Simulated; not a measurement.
The first iterations of a band of CH5N + H4Si (12 atoms, charge 0, multiplicity 1).

Method: RKS B3LYP-D4/6-31G* in the program.

```yaml
movable_images: 9
climbing_image: yes
spring: 5.0 eV/Å²
optimiser: quadratic models (default)
start_path: through a guess of the saddle point
force_threshold: 0.05 eV/Å
iteration_limit: 58
end_points: relaxed
```

First end point:

```xyz
12
Properties=species:S:1:pos:R:3
Si 0.293 0.080 -0.158
H 0.617 0.065 1.291
H 1.597 0.297 -0.866
H -0.570 1.227 -0.541
H -0.222 -1.223 -0.649
N -2.158 -0.268 1.208
H -2.893 -0.503 0.544
C -2.511 0.944 1.953
H -3.460 0.889 2.509
H -1.711 1.167 2.665
H -2.571 1.784 1.255
H -2.079 -1.062 1.841
```

Last end point:

```xyz
12
Properties=species:S:1:pos:R:3
Si -0.457 0.389 -0.496
H -0.363 -1.232 3.589
H 0.300 -0.846 -0.834
H 0.453 1.443 0.029
H -1.046 0.925 -1.765
N -1.589 -0.029 0.751
H -2.026 -0.941 0.677
C -2.444 0.957 1.405
H -2.779 0.587 2.381
H -1.868 1.872 1.586
H -3.335 1.234 0.819
H -0.514 -0.962 2.910
```

| iteration | highest image above the first end (eV) | largest band force component (eV/Å) |
| --- | --- | --- |
| 1 | 5.993 | 12.454 |
| 2 | 3.772 | 5.437 |
| 3 | 2.855 | 2.768 |
| 4 | 2.300 | 1.434 |
| 5 | 2.625 | 1.348 |
| 6 | 2.386 | 1.608 |
| 7 | 2.217 | 1.037 |
| 8 | 2.101 | 0.859 |
| 9 | 1.968 | 0.661 |
| 10 | 1.824 | 1.273 |
| 11 | 1.782 | 1.751 |
| 12 | 1.822 | 1.438 |

Question: Does the band converge within its limit, and where does its top end?

Answer: The forces met the threshold. It ended after 36 iterations with the highest image 1.940 eV above the first end. The profile has 3 maxima (images 3, 5, 9) with wells between them (images 4, 7): this band takes more than one step, which may be the mechanism or a detour left from its start path. Neighbouring images differ by up to 2.0 eV, so the band resolves the path poorly. A vibrational analysis at the climbing image gives one clearly imaginary mode, 1443i cm⁻¹: a first-order saddle point. The orbitals stay closed-shell, which can raise the energy where a bond breaks towards radicals; this wasn't checked here.

Run time: 12 min on 1 thread of Arm Neoverse V2 (shared host), peak memory 0.14 GiB.
